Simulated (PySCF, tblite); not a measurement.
# CH2S: Lewis adducts, part 2 of 3

tblite 0.8.0 and PySCF 2.14.0. Atoms count from 0. Earlier steps stand in the parts before.

## 17. Infrared spectrum with GFN2-xTB

What the job is given:

```
{"job": {"kind": "ir", "xc": "GFN2-xTB", "basis": "xTB"}, "charge": -1, "multiplicity": 1}
C     -0.012345     0.157550    -0.107576
S      1.388122    -0.770744    -0.773857
H     -0.429327     0.795150    -0.902326
H     -0.797726    -0.550968     0.197453
C      0.381249     1.023352     1.083844
H      1.154945     1.730120     0.785075
H     -0.476687     1.581756     1.477170
H      0.786335     0.395603     1.877008
```

Output:

```text
mode    cm-1     km/mol
  1     215.8      1.06
  2     295.6      6.58
  3     684.8      4.57
  4     784.9      0.85
  5    1004.4      2.75
  6    1009.0      0.76
  7    1049.3      3.03
  8    1242.8      3.18
  9    1264.2     76.13
 10    1390.0      1.31
 11    1487.3     13.48
 12    1500.0      0.29
 13    1515.7      0.85
 14    2801.6    108.59
 15    2842.2     89.70
 16    2894.8    198.39
 17    2999.6     64.43
 18    3009.1     34.97
ZPE 167.424  H(298)-E 180.794  G(298)-E 98.399 kJ/mol  S 276.35 J/(mol K)
```

The strongest bands and the atoms that carry them (share of the mass-weighted mode):

```tsv
cm⁻¹	km/mol	atoms
296	6.6	C4 31 %, S1 26 %, C0 17 %
1264	76.1	H2 36 %, H3 36 %, C0 16 %
1487	13.5	H3 46 %, H2 46 %
2802	108.6	H2 46 %, H3 45 %
2842	89.7	H3 48 %, H2 47 %
2895	198.4	H6 92 %
3000	64.4	H5 48 %, H7 43 %
3009	35.0	H7 50 %, H5 46 %
```

## 18. Optimising the geometry at PBE0-D3(BJ)/ma-def2-SVP

This step treats C2H5S−, `CC[S-]`.

Settings changed since step 17:

```diff
@@ -1,2 +1,2 @@
-{"job": {"kind": "ir", "xc": "GFN2-xTB", "basis": "xTB"}, "charge": -1, "multiplicity": 1}
+{"job": {"xc": "PBE0", "basis": "ma-def2-SVP", "d3": "d3bj", "grid": 1, "kind": "geom"}, "charge": -1, "multiplicity": 1}
 C     -0.012345     0.157550    -0.107576
```

Output:

```text
step   0  E = -477.02814466  max force = 0.008021
step   1  E = -477.02897817  max force = 0.001598
step   2  E = -477.02898857  max force = 0.000119
optimisation converged
```

It took 4.5 s on 1 thread of Arm Neoverse V1, shared host.

Along the way:

```tsv
step	energy from step 0 (eV)	largest force component (eV/Å)
0	0.0000	0.4125
1	-0.0227	0.0822
2	-0.0230	0.0061
```

Close pairs (by a distance rule), those that changed most:

```tsv
bond	before (Å)	after (Å)	change (Å)
C0–S1	1.807	1.822	+0.015
C4–H6	1.097	1.111	+0.014
C4–H7	1.090	1.103	+0.013
C4–H5	1.090	1.103	+0.013
C0–H3	1.101	1.108	+0.007
C0–H2	1.101	1.108	+0.007
C0–C4	1.524	1.524	-0.001
```

The end geometry stands in the next job.

```tsv
at the end point	value
point group (found at 0.08 Å tolerance)	Cs
rotational constants (GHz, main isotopes)	32.189, 5.394, 4.903
```

## 19. Harmonic vibrations (C₂H₅S−): PBE0-D3(BJ)/ma-def2-SVP

What the job is given:

```
{"job": {"xc": "PBE0", "basis": "ma-def2-SVP", "d3": "d3bj", "grid": 2, "kind": "hessian"}, "charge": -1, "multiplicity": 1}
C      0.001820     0.150269    -0.113273
S      1.400481    -0.787730    -0.809636
H     -0.445092     0.801323    -0.890665
H     -0.804712    -0.542515     0.198869
C      0.377090     1.018842     1.081392
H      1.160607     1.740808     0.796632
H     -0.491646     1.582060     1.483272
H      0.794387     0.395995     1.890238
```

Output:

```text
coarse grid: 6896 points
cycle   1  E = -476.9004522106  dE = -2.237e-02  |g| = 4.393e-01  |ddm| = 2.659e+00
cycle   2  E = -476.8061097985  dE =  9.434e-02  |g| = 6.741e-01  |ddm| = 1.678e+01
cycle   3  E = -476.9806170093  dE = -1.745e-01  |g| = 6.182e-02  |ddm| = 1.571e+01
cycle   4  E = -476.9814220281  dE = -8.050e-04  |g| = 3.759e-02  |ddm| = 1.578e-01
cycle   5  E = -476.9818056970  dE = -3.837e-04  |g| = 5.421e-03  |ddm| = 1.551e-01
cycle   6  E = -476.9818128307  dE = -7.134e-06  |g| = 2.698e-03  |ddm| = 2.925e-02
final grid: 61024 points
cycle   7  E = -477.0289879841  dE =  6.044e-07  |g| = 9.788e-03  |ddm| = 3.404e-02
cycle   8  E = -477.0289587298  dE =  2.925e-05  |g| = 1.410e-02  |ddm| = 3.987e-02
cycle   9  E = -477.0290144158  dE = -5.569e-05  |g| = 4.097e-04  |ddm| = 2.483e-02
cycle  10  E = -477.0290144646  dE = -4.875e-08  |g| = 1.090e-04  |ddm| = 1.411e-03
cycle  11  E = -477.0290144682  dE = -3.595e-09  |g| = 2.380e-05  |ddm| = 3.603e-04
cycle  12  E = -477.0290144684  dE = -2.204e-10  |g| = 3.739e-06  |ddm| = 1.736e-04
cycle  13  E = -477.0290144684  dE = -8.299e-12  |g| = 7.646e-07  |ddm| = 3.143e-05
converged SCF energy = -477.0290144684

mode    cm-1
  1     274.3
  2     330.9
  3     687.1
  4     760.9
  5     980.3
  6     997.8
  7    1062.1
  8    1246.0
  9    1249.3
 10    1356.1
 11    1438.0
 12    1447.9
 13    1463.7
 14    2967.7
 15    2985.1
 16    3013.1
 17    3085.3
 18    3125.8
ZPE 170.297  H(298)-E 183.377  G(298)-E 101.644 kJ/mol  S 274.14 J/(mol K)
```

It took 55 s on 1 thread of Arm Neoverse V1, shared host; peak memory 1.2 GiB.

Zero-point energy 170.30 kJ/mol (xTB gave 167.42).

## 20. Single point (C2H5S−): wB97X-D3(BJ)/ma-def2-TZVP

Geometry: PBE0-D3(BJ)/ma-def2-SVP.

Settings changed since step 19:

```diff
@@ -1,2 +1,2 @@
-{"job": {"xc": "PBE0", "basis": "ma-def2-SVP", "d3": "d3bj", "grid": 2, "kind": "hessian"}, "charge": -1, "multiplicity": 1}
+{"job": {"kind": "sp", "xc": "wB97X", "basis": "ma-def2-TZVP", "d3": "d3bj", "grid": 2}, "charge": -1, "multiplicity": 1}
 C      0.001820     0.150269    -0.113273
```

Output:

```text
coarse grid: 6896 points
cycle   1  E = -477.4638600699  dE =  2.165e-02  |g| = 4.331e-01  |ddm| = 1.814e+00
cycle   2  E = -477.5114917681  dE = -4.763e-02  |g| = 3.576e-01  |ddm| = 1.194e+00
cycle   3  E = -477.5428139363  dE = -3.132e-02  |g| = 3.420e-02  |ddm| = 4.441e-01
cycle   4  E = -477.5431548396  dE = -3.409e-04  |g| = 1.220e-02  |ddm| = 7.739e-02
cycle   5  E = -477.5432169452  dE = -6.211e-05  |g| = 6.348e-03  |ddm| = 3.819e-02
cycle   6  E = -477.5432326171  dE = -1.567e-05  |g| = 1.432e-03  |ddm| = 1.370e-02
cycle   7  E = -477.5432342418  dE = -1.625e-06  |g| = 3.971e-04  |ddm| = 7.347e-03
final grid: 61024 points
cycle   8  E = -477.5403600680  dE = -2.163e-05  |g| = 2.572e-03  |ddm| = 2.213e-02
cycle   9  E = -477.5403607330  dE = -6.650e-07  |g| = 2.066e-03  |ddm| = 3.813e-03
cycle  10  E = -477.5403616773  dE = -9.443e-07  |g| = 1.783e-04  |ddm| = 1.613e-03
cycle  11  E = -477.5403616905  dE = -1.318e-08  |g| = 1.014e-04  |ddm| = 6.015e-04
cycle  12  E = -477.5403616937  dE = -3.255e-09  |g| = 1.994e-05  |ddm| = 1.878e-04
converged SCF energy = -477.5403616937
```

Wall time 2.9 s (1 thread of Arm Neoverse V1, shared host); peak memory 0.58 GiB.

## 21. Single point (CH₃−): wB97X-D3(BJ)/ma-def2-TZVP

Geometry: PBE0-D3(BJ)/ma-def2-SVP.

What the job is given:

```
{"job": {"kind": "sp", "xc": "wB97X", "basis": "ma-def2-TZVP", "d3": "d3bj", "grid": 2}, "charge": -1, "multiplicity": 1}
C      0.132473    -0.101303     0.226832
H      0.872309    -0.010293    -0.598983
H     -0.683927    -0.781647    -0.101811
H     -0.300412     0.903247     0.428426
```

Output:

```text
coarse grid: 2952 points
cycle   1  E = -39.7944406716  dE = -1.743e-01  |g| = 4.683e-01  |ddm| = 1.137e+00
cycle   2  E = -39.8057913310  dE = -1.135e-02  |g| = 5.088e-01  |ddm| = 9.159e-01
cycle   3  E = -39.8779751186  dE = -7.218e-02  |g| = 2.677e-02  |ddm| = 4.285e-01
cycle   4  E = -39.8784150054  dE = -4.399e-04  |g| = 1.374e-02  |ddm| = 4.974e-02
cycle   5  E = -39.8785554010  dE = -1.404e-04  |g| = 3.271e-03  |ddm| = 4.025e-02
cycle   6  E = -39.8785743041  dE = -1.890e-05  |g| = 9.069e-04  |ddm| = 2.251e-02
cycle   7  E = -39.8785768418  dE = -2.538e-06  |g| = 2.816e-04  |ddm| = 1.104e-02
final grid: 27328 points
cycle   8  E = -39.8753804572  dE = -7.557e-06  |g| = 1.367e-03  |ddm| = 9.857e-03
cycle   9  E = -39.8753808548  dE = -3.976e-07  |g| = 1.324e-03  |ddm| = 2.845e-03
cycle  10  E = -39.8753813312  dE = -4.764e-07  |g| = 1.814e-04  |ddm| = 1.194e-03
cycle  11  E = -39.8753814189  dE = -8.769e-08  |g| = 9.112e-05  |ddm| = 1.413e-03
cycle  12  E = -39.8753814508  dE = -3.188e-08  |g| = 2.732e-05  |ddm| = 1.200e-03
cycle  13  E = -39.8753814538  dE = -3.038e-09  |g| = 9.149e-06  |ddm| = 3.764e-04
converged SCF energy = -39.8753814538
```

Run time: 0.38 s. Hardware: 1 thread of Arm Neoverse V1, shared host.

## 22. Single point (C₂H₅S−): wB97X-D3(BJ)/ma-def2-TZVP in acetone

Geometry: PBE0-D3(BJ)/ma-def2-SVP.

What the job is given:

```
{"job": {"kind": "sp", "xc": "wB97X", "basis": "ma-def2-TZVP", "d3": "d3bj", "grid": 2, "solvent": "acetone"}, "charge": -1, "multiplicity": 1}
C      0.001820     0.150269    -0.113273
S      1.400481    -0.787730    -0.809636
H     -0.445092     0.801323    -0.890665
H     -0.804712    -0.542515     0.198869
C      0.377090     1.018842     1.081392
H      1.160607     1.740808     0.796632
H     -0.491646     1.582060     1.483272
H      0.794387     0.395995     1.890238
```

Output:

```text
final grid: 61024 points
cycle   1  E = -477.6400632148  dE = -4.626e-03  |g| = 3.454e-02  |ddm| = 3.577e-01
cycle   2  E = -477.6406191696  dE = -5.560e-04  |g| = 2.008e-02  |ddm| = 1.380e-01
cycle   3  E = -477.6407316631  dE = -1.125e-04  |g| = 5.323e-03  |ddm| = 3.737e-02
cycle   4  E = -477.6407572150  dE = -2.555e-05  |g| = 1.180e-03  |ddm| = 3.774e-02
cycle   5  E = -477.6407585831  dE = -1.368e-06  |g| = 4.011e-04  |ddm| = 8.572e-03
cycle   6  E = -477.6407586799  dE = -9.673e-08  |g| = 1.782e-04  |ddm| = 1.253e-03
cycle   7  E = -477.6407587046  dE = -2.476e-08  |g| = 3.416e-05  |ddm| = 7.887e-04
cycle   8  E = -477.6407587060  dE = -1.380e-09  |g| = 1.855e-05  |ddm| = 1.736e-04
converged SCF energy = -477.6407587060
```

Run time: 3.1 s. Hardware: 1 thread of Arm Neoverse V1, shared host; peak memory 0.59 GiB.

## 23. Single point (CH3−): wB97X-D3(BJ)/ma-def2-TZVP in acetone

Geometry: PBE0-D3(BJ)/ma-def2-SVP.

What the job is given:

```
{"job": {"kind": "sp", "xc": "wB97X", "basis": "ma-def2-TZVP", "d3": "d3bj", "grid": 2, "solvent": "acetone"}, "charge": -1, "multiplicity": 1}
C      0.132473    -0.101303     0.226832
H      0.872309    -0.010293    -0.598983
H     -0.683927    -0.781647    -0.101811
H     -0.300412     0.903247     0.428426
```

Output:

```text
final grid: 27328 points
cycle   1  E = -39.9835336404  dE = -4.919e-03  |g| = 4.931e-02  |ddm| = 3.368e-01
cycle   2  E = -39.9843229875  dE = -7.893e-04  |g| = 3.616e-02  |ddm| = 1.382e-01
cycle   3  E = -39.9847474931  dE = -4.245e-04  |g| = 7.774e-03  |ddm| = 3.879e-02
cycle   4  E = -39.9848365473  dE = -8.905e-05  |g| = 1.601e-03  |ddm| = 5.700e-02
cycle   5  E = -39.9848437426  dE = -7.195e-06  |g| = 6.328e-04  |ddm| = 1.024e-02
cycle   6  E = -39.9848449280  dE = -1.185e-06  |g| = 1.402e-04  |ddm| = 4.934e-03
cycle   7  E = -39.9848449748  dE = -4.684e-08  |g| = 4.982e-05  |ddm| = 9.513e-04
cycle   8  E = -39.9848449787  dE = -3.866e-09  |g| = 5.069e-06  |ddm| = 3.270e-04
converged SCF energy = -39.9848449787
```

Run time: 0.4 s. Hardware: 1 thread of Arm Neoverse V1, shared host.

## 24. Lewis adducts: wB97X-D3(BJ)/ma-def2-TZVP

This step combines the energies above: geometries from PBE0-D3(BJ)/ma-def2-SVP, zero-point and thermal terms from PBE0-D3(BJ)/ma-def2-SVP.

What the job is given:

```
{"job": {"kind": "la", "atoms": [0], "partners": ["H-", "CH3-"], "geom": {"xc": "PBE0", "basis": "ma-def2-SVP", "d3": "d3bj", "grid": 1}, "hess": 1, "level": {"xc": "wB97X", "basis": "ma-def2-TZVP", "d3": "d3bj", "solvents": ["acetone"]}}, "charge": 0, "multiplicity": 1}
C     -0.100015     0.016859    -0.204688
S      1.452509    -0.195374    -0.568340
H     -0.676394     0.878825    -0.573974
H     -0.655269    -0.690387     0.430193
```

Output (the driver's rows laid out field by field):

```text
Lewis adducts, wB97X-D3(BJ)/ma-def2-TZVP // PBE0-D3(BJ)/ma-def2-SVP

row 1
  formula                 CH3S
  charge                  -1
  multiplicity            1
  smiles                  C[S-]
  kept                    yes
  pieces                  1
  point_group             C3v
  partner                 H-
  start_atom              0
  bound_to                0 C 1.107
  nearest                 0 C 1.107
  parent_bonds_kept       yes
  electronic              337.14
  enthalpy                313.67
  free_energy             282.15
  solution                acetone 256.26
  partner_charge          0.096

row 2
  formula                 C2H5S
  charge                  -1
  multiplicity            1
  smiles                  CC[S-]
  kept                    yes
  pieces                  1
  point_group             Cs
  partner                 CH3-
  start_atom              0
  bound_to                0 C 1.524
  nearest                 0 C 1.524
  parent_bonds_kept       yes
  electronic              389.11
  enthalpy                366.66
  free_energy             321.78
  solution                acetone 331.67
  partner_charge          -0.07
```

Wall time 96 s (1 thread of Arm Neoverse V1, shared host).

Some single points behind these values are not shown above.

Energy given off on binding (kJ/mol, gas phase, 298 K for the thermal columns):

```tsv
partner	nearest atom	electronic	enthalpy	free energy
H-	C0, 1.11 Å	337.1	313.7	282.1
CH3-	C0, 1.52 Å	389.1	366.7	321.8
```

Enthalpies in a continuum (kJ/mol, same sign): acetone: H- 256.3, CH3- 331.7.

## 25. Single point (CH₂S): HF/6-311++G(2d,2p)

Geometry: PBE0-D3(BJ)/ma-def2-SVP.

What the job is given:

```
{"job": {"kind": "sp", "xc": "HF", "basis": "6-311++G(2d,2p)", "grid": 2}, "charge": 0, "multiplicity": 1}
C     -0.100015     0.016859    -0.204688
S      1.452509    -0.195374    -0.568340
H     -0.676394     0.878825    -0.573974
H     -0.655269    -0.690387     0.430193
```

Output:

```text
final grid: 33704 points
cycle   1  E = -436.4832231556  dE =  1.167e-01  |g| = 4.199e-01  |ddm| = 1.451e+00
cycle   2  E = -436.5167554615  dE = -3.353e-02  |g| = 3.392e-01  |ddm| = 6.366e-01
cycle   3  E = -436.5455137429  dE = -2.876e-02  |g| = 3.602e-02  |ddm| = 2.817e-01
cycle   4  E = -436.5462780983  dE = -7.644e-04  |g| = 1.073e-02  |ddm| = 7.928e-02
cycle   5  E = -436.5463621397  dE = -8.404e-05  |g| = 3.819e-03  |ddm| = 3.112e-02
cycle   6  E = -436.5463792412  dE = -1.710e-05  |g| = 1.791e-03  |ddm| = 1.775e-02
cycle   7  E = -436.5463819388  dE = -2.698e-06  |g| = 5.132e-04  |ddm| = 6.449e-03
cycle   8  E = -436.5463822123  dE = -2.735e-07  |g| = 1.658e-04  |ddm| = 1.472e-03
cycle   9  E = -436.5463822406  dE = -2.830e-08  |g| = 2.928e-05  |ddm| = 6.111e-04
cycle  10  E = -436.5463822414  dE = -8.358e-10  |g| = 4.051e-06  |ddm| = 1.434e-04
converged SCF energy = -436.5463822414
```

Wall time 0.24 s (1 thread of Arm Neoverse V1, shared host).

## 26. Single point (CH3S−): HF/6-311++G(2d,2p)

Geometry: PBE0-D3(BJ)/ma-def2-SVP.

What the job is given:

```
{"job": {"kind": "sp", "xc": "HF", "basis": "6-311++G(2d,2p)", "grid": 2}, "charge": -1, "multiplicity": 1}
C      0.019753     0.151539    -0.034003
S      1.530321    -0.394684    -0.903444
H     -0.629226     0.778324    -0.675984
H     -0.599480    -0.701519     0.305141
H      0.249910     0.753232     0.866661
```

Output:

```text
final grid: 39072 points
cycle   1  E = -437.1005640035  dE = -1.267e-01  |g| = 3.931e-01  |ddm| = 1.483e+00
cycle   2  E = -437.1527461425  dE = -5.218e-02  |g| = 2.121e-01  |ddm| = 8.631e-01
cycle   3  E = -437.1638083801  dE = -1.106e-02  |g| = 3.188e-02  |ddm| = 2.231e-01
cycle   4  E = -437.1643334007  dE = -5.250e-04  |g| = 1.092e-02  |ddm| = 8.149e-02
cycle   5  E = -437.1644187145  dE = -8.531e-05  |g| = 4.000e-03  |ddm| = 4.255e-02
cycle   6  E = -437.1644289649  dE = -1.025e-05  |g| = 1.567e-03  |ddm| = 1.444e-02
cycle   7  E = -437.1644308761  dE = -1.911e-06  |g| = 2.878e-04  |ddm| = 9.110e-03
cycle   8  E = -437.1644309644  dE = -8.827e-08  |g| = 5.019e-05  |ddm| = 2.548e-03
cycle   9  E = -437.1644309671  dE = -2.657e-09  |g| = 1.155e-05  |ddm| = 3.641e-04
converged SCF energy = -437.1644309671
```

It took 0.27 s on 1 thread of Arm Neoverse V1, shared host.

## 27. Single point (CH₃S−): HF/6-311++G(2d,2p) in N,N-dimethylformamide

Geometry: PBE0-D3(BJ)/ma-def2-SVP.

What the job is given:

```
{"job": {"kind": "sp", "xc": "HF", "basis": "6-311++G(2d,2p)", "grid": 2, "solvent": "N,N-dimethylformamide"}, "charge": -1, "multiplicity": 1}
C      0.019753     0.151539    -0.034003
S      1.530321    -0.394684    -0.903444
H     -0.629226     0.778324    -0.675984
H     -0.599480    -0.701519     0.305141
H      0.249910     0.753232     0.866661
```

Output:

```text
final grid: 39072 points
cycle   1  E = -437.2707348786  dE = -3.522e-03  |g| = 2.746e-02  |ddm| = 3.003e-01
cycle   2  E = -437.2712016054  dE = -4.667e-04  |g| = 1.213e-02  |ddm| = 1.125e-01
cycle   3  E = -437.2712864759  dE = -8.487e-05  |g| = 5.528e-03  |ddm| = 3.499e-02
cycle   4  E = -437.2713147939  dE = -2.832e-05  |g| = 1.229e-03  |ddm| = 2.755e-02
cycle   5  E = -437.2713165339  dE = -1.740e-06  |g| = 3.588e-04  |ddm| = 4.705e-03
cycle   6  E = -437.2713166500  dE = -1.161e-07  |g| = 7.091e-05  |ddm| = 1.838e-03
cycle   7  E = -437.2713166534  dE = -3.424e-09  |g| = 2.968e-05  |ddm| = 2.347e-04
converged SCF energy = -437.2713166534
```

Run time: 0.3 s. Hardware: 1 thread of Arm Neoverse V1, shared host.

## 28. Single point (CH2S): HF/6-311++G(2d,2p) in N,N-dimethylformamide

Geometry: PBE0-D3(BJ)/ma-def2-SVP.

What the job is given:

```
{"job": {"kind": "sp", "xc": "HF", "basis": "6-311++G(2d,2p)", "grid": 2, "solvent": "N,N-dimethylformamide"}, "charge": 0, "multiplicity": 1}
C     -0.100015     0.016859    -0.204688
S      1.452509    -0.195374    -0.568340
H     -0.676394     0.878825    -0.573974
H     -0.655269    -0.690387     0.430193
```

Output:

```text
final grid: 33704 points
cycle   1  E = -436.5518538852  dE = -9.450e-04  |g| = 1.944e-02  |ddm| = 1.182e-01
cycle   2  E = -436.5520662631  dE = -2.124e-04  |g| = 8.923e-03  |ddm| = 5.221e-02
cycle   3  E = -436.5521282019  dE = -6.194e-05  |g| = 5.890e-03  |ddm| = 1.850e-02
cycle   4  E = -436.5521660968  dE = -3.789e-05  |g| = 1.620e-03  |ddm| = 2.234e-02
cycle   5  E = -436.5521697400  dE = -3.643e-06  |g| = 6.761e-04  |ddm| = 5.352e-03
cycle   6  E = -436.5521703202  dE = -5.802e-07  |g| = 1.620e-04  |ddm| = 2.756e-03
cycle   7  E = -436.5521703463  dE = -2.608e-08  |g| = 3.686e-05  |ddm| = 6.039e-04
cycle   8  E = -436.5521703472  dE = -9.586e-10  |g| = 4.689e-06  |ddm| = 1.343e-04
converged SCF energy = -436.5521703472
```

It took 0.23 s on 1 thread of Arm Neoverse V1, shared host.

## 29. Single point (H−): HF/aug-cc-pVQZ in N,N-dimethylformamide

Geometry: atom.

What the job is given:

```
{"job": {"kind": "sp", "xc": "HF", "basis": "aug-cc-pVQZ", "grid": 2, "solvent": "N,N-dimethylformamide"}, "charge": -1, "multiplicity": 1}
H      0.000000     0.000000     0.000000
```

Output:

```text
final grid: 5376 points
cycle   1  E = -0.6144757313  dE = -2.340e-02  |g| = 5.202e-02  |ddm| = 4.603e-01
cycle   2  E = -0.6176608313  dE = -3.185e-03  |g| = 2.017e-02  |ddm| = 1.808e-01
cycle   3  E = -0.6182249292  dE = -5.641e-04  |g| = 5.631e-04  |ddm| = 1.150e-01
cycle   4  E = -0.6182250334  dE = -1.042e-07  |g| = 1.115e-04  |ddm| = 1.441e-03
cycle   5  E = -0.6182250547  dE = -2.124e-08  |g| = 6.094e-06  |ddm| = 6.718e-04
cycle   6  E = -0.6182250547  dE = -1.776e-11  |g| = 1.976e-07  |ddm| = 1.319e-05
converged SCF energy = -0.6182250547
```

Run time: 0.03 s. Hardware: 1 thread of Arm Neoverse V1, shared host.

## 30. Single point (C₂H₅S−): HF/6-311++G(2d,2p)

Geometry: PBE0-D3(BJ)/ma-def2-SVP.

What the job is given:

```
{"job": {"kind": "sp", "xc": "HF", "basis": "6-311++G(2d,2p)", "grid": 2}, "charge": -1, "multiplicity": 1}
C      0.001820     0.150269    -0.113273
S      1.400481    -0.787730    -0.809636
H     -0.445092     0.801323    -0.890665
H     -0.804712    -0.542515     0.198869
C      0.377090     1.018842     1.081392
H      1.160607     1.740808     0.796632
H     -0.491646     1.582060     1.483272
H      0.794387     0.395995     1.890238
```

Output:

```text
final grid: 61024 points
cycle   1  E = -476.1344421537  dE =  9.492e-02  |g| = 4.390e-01  |ddm| = 1.886e+00
cycle   2  E = -476.1982273070  dE = -6.379e-02  |g| = 2.320e-01  |ddm| = 1.641e+00
cycle   3  E = -476.2119844653  dE = -1.376e-02  |g| = 4.203e-02  |ddm| = 6.981e-01
cycle   4  E = -476.2127995383  dE = -8.151e-04  |g| = 1.314e-02  |ddm| = 1.339e-01
cycle   5  E = -476.2129014234  dE = -1.019e-04  |g| = 5.042e-03  |ddm| = 6.150e-02
cycle   6  E = -476.2129172126  dE = -1.579e-05  |g| = 1.993e-03  |ddm| = 3.041e-02
cycle   7  E = -476.2129208950  dE = -3.682e-06  |g| = 4.241e-04  |ddm| = 2.212e-02
cycle   8  E = -476.2129210935  dE = -1.985e-07  |g| = 1.168e-04  |ddm| = 5.982e-03
cycle   9  E = -476.2129211014  dE = -7.870e-09  |g| = 3.491e-05  |ddm| = 1.052e-03
converged SCF energy = -476.2129211014
```

It took 0.73 s on 1 thread of Arm Neoverse V1, shared host.

## 31. Single point (CH₃−): HF/6-311++G(2d,2p)

Geometry: PBE0-D3(BJ)/ma-def2-SVP.

What the job is given:

```
{"job": {"kind": "sp", "xc": "HF", "basis": "6-311++G(2d,2p)", "grid": 2}, "charge": -1, "multiplicity": 1}
C      0.132473    -0.101303     0.226832
H      0.872309    -0.010293    -0.598983
H     -0.683927    -0.781647    -0.101811
H     -0.300412     0.903247     0.428426
```

Output:

```text
final grid: 27328 points
cycle   1  E = -39.4767293013  dE = -2.087e-01  |g| = 3.287e-01  |ddm| = 1.073e+00
cycle   2  E = -39.5072814760  dE = -3.055e-02  |g| = 2.168e-01  |ddm| = 5.546e-01
cycle   3  E = -39.5197905659  dE = -1.251e-02  |g| = 2.459e-02  |ddm| = 1.553e-01
cycle   4  E = -39.5204063360  dE = -6.158e-04  |g| = 9.875e-03  |ddm| = 6.754e-02
cycle   5  E = -39.5205456273  dE = -1.393e-04  |g| = 3.291e-03  |ddm| = 6.145e-02
cycle   6  E = -39.5205676229  dE = -2.200e-05  |g| = 7.268e-04  |ddm| = 5.309e-02
cycle   7  E = -39.5205694164  dE = -1.794e-06  |g| = 2.728e-04  |ddm| = 2.549e-02
cycle   8  E = -39.5205697988  dE = -3.824e-07  |g| = 1.352e-04  |ddm| = 1.365e-02
cycle   9  E = -39.5205698833  dE = -8.448e-08  |g| = 3.208e-05  |ddm| = 7.175e-03
cycle  10  E = -39.5205698857  dE = -2.389e-09  |g| = 6.160e-06  |ddm| = 4.680e-04
converged SCF energy = -39.5205698857
```

Run time: 0.1 s. Hardware: 1 thread of Arm Neoverse V1, shared host.

(Part 2 of 3 ends here.)
